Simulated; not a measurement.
Input:

Input:
```yaml
crystal:
  periodic: [false, false, false]
  atoms:
    - {symbol: S, position_ang: [0.00008847, 0.23160742, -0.44340035]}
    - {symbol: O, position_ang: [-0.00913114, 1.47909038, 0.36871709]}
    - {symbol: C, position_ang: [1.35685821, -0.79445686, 0.19502839]}
    - {symbol: C, position_ang: [-1.34932659, -0.80911957, 0.18682947]}
    - {symbol: H, position_ang: [1.25281814, -0.88687215, 1.27606774]}
    - {symbol: H, position_ang: [-2.27826206, -0.29833962, -0.06004470]}
    - {symbol: H, position_ang: [1.34325030, -1.77162955, -0.28833934]}
    - {symbol: H, position_ang: [2.28168311, -0.27363282, -0.04622945]}
    - {symbol: H, position_ang: [-1.32220226, -1.78607156, -0.29641485]}
    - {symbol: H, position_ang: [-1.25084331, -0.90043755, 1.26848240]}
basis:
  gaussian:
    orbitals: def2-SVP
hamiltonian:
  xc: {name: PBE0}
```

Q: What final total energy does it print?

A: -552.62244 Eh (PBE0/def2-SVP). The basis has 90 functions.
